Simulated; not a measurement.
# One elementary step

Start structure (SiNH₇O, singlet), relaxed at PBE0-D4/def2-TZVP:

Si1  (-0.231, -0.185, 0.396)
H2  (1.115, -0.726, 0.072)
H3  (-1.226, -0.793, -0.530)
H4  (-0.275, 1.292, 0.244)
N5  (-0.491, -0.508, 2.073)
H6  (1.473, 0.266, -2.451)
O7  (0.580, 0.618, -2.456)
H8  (-1.279, -0.083, 2.537)
H9  (-0.347, -1.443, 2.421)
H10  (0.680, 1.561, -2.306)
(Å)

The step: SiNH₅ ([NH2][SiH3]) + H₂O → SiNH₅O ([NH2][SiH2][OH]) + H₂; bonds formed: Si1–O7, H2–H6; bonds broken: Si1–H2, H6–O7. Computed with an electronic-structure code (basis: def2-TZVPP and def2-QZVPP); correlated methods freeze the cores. Extrapolation: Hartree–Fock as exp(−7.88 √X), correlation as X^−2.97. Energies below are by CCSD(T) at an estimated basis limit (MP2 extrapolated from triple and quadruple zeta, plus CCSD(T) − MP2 in triple zeta).

Task: What are the electronic barrier and the energy of the step, from the start structure to the end structure? (To be estimated.)

Result: By the calculation: Barrier 33.93 kcal/mol; step energy -20.26 kcal/mol (downhill); reverse barrier, their difference, 54.19 kcal/mol. Barrier and step energy count from the start structure, the reverse barrier from the end structure.

The saddle point: One imaginary mode of 1087i cm⁻¹.
```csv
pair,start (Å),saddle (Å),end (Å)
Si1–O7,3.07,1.87,1.65
H2–H6,2.73,1.18,0.75
Si1–H2,1.49,1.75,3.92
H6–O7,0.96,1.11,2.69
```

Zero-point energy (harmonic, PBE0-D4): ZPE is 46.04 kcal/mol at the start and 45.57 kcal/mol at the saddle, so the barrier goes from 33.93 to 33.45 kcal/mol.

No T1 diagnostic of these runs exceeds 0.012.

Labels in which every atom is bracketed show which atoms are joined, not bond orders.

For scale, one of the runs: CCSD(T)/def2-TZVPP, 202 basis functions, launched by `dft run in.yaml --threads 2 --pin off --events-out ev --progress --plain --max-ram 4352MiB`. Time: 62 s of wall clock on 2 CPU threads of an Arm Neoverse V2; the host was shared. Peak host memory: 2.5 GiB.
